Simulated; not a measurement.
We consider chalcopyrite CdSnP2, described by r²SCAN (plane waves, PAW).

Numerical settings: plane-wave cutoff 560 eV, 8×8×8 k mesh, Fermi–Dirac smearing 0.01 eV, scalar-relativistic PAW data made under PBE.

Computed points:

| V (Å³/atom) | E − E_lowest (meV/atom) |
|---|---|
| 24.498 | 8.93 |
| 25.008 | 2.15 |
| 25.519 | 0.00 |
| 26.029 | 1.99 |
| 26.539 | 7.68 |

### Question
Fit the third-order Birch–Murnaghan equation and give B0 and B′.

### Answer
V0 = 25.519 Å³/atom, B0 = 64.9 GPa, B′ = 4.6 (fit to the energies at full precision).

Shape and atoms are relaxed at each volume.

Note: the relaxation could not lower the start's symmetry, so the cell can be a saddle point above a distorted one.

Spin–orbit coupling is not included.

Computed values are for the static lattice.

The result took roughly 30 core-minutes.

The program is a code for electronic structure.
